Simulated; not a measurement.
The input, for the program:

```yaml
crystal:
  periodic: [false, false, false]
  atoms:
    - {symbol: Ge, position_ang: [0.000000, -0.026870, 0.688911]}
    - {symbol: Na, position_ang: [0.000000, 0.015653, -2.202807]}
    - {symbol: H, position_ang: [0.000000, 1.579397, 0.594781]}
basis:
  gaussian: {orbitals: def2-SVP, fitting: {mean_field: def2-universal-jkfit}}
magnetization: {spin_polarized: false}
correlation: {method: ccsd_t, frozen_orbitals: {Ge: 9}}
accuracy: high
output: {forces: true}
```

```sh
$ dft run in.yaml --threads 1 --pin off --events-out ev --progress --plain --max-ram 2393MiB
```

How does this run end?

Refused. The input was made wrong on purpose (wrong frozen-orbital counts), so the run isn't a sound calculation of what was asked.
```
Error: "frozen_orbitals" has no count for Na
```

Time and hardware: the CCSD(T)/def2-SVP run behind this (3 atoms in its input) lasted 0.06 s of wall time on one thread of Arm Neoverse V1. The host was shared, so the time is rough. The program was a development build.
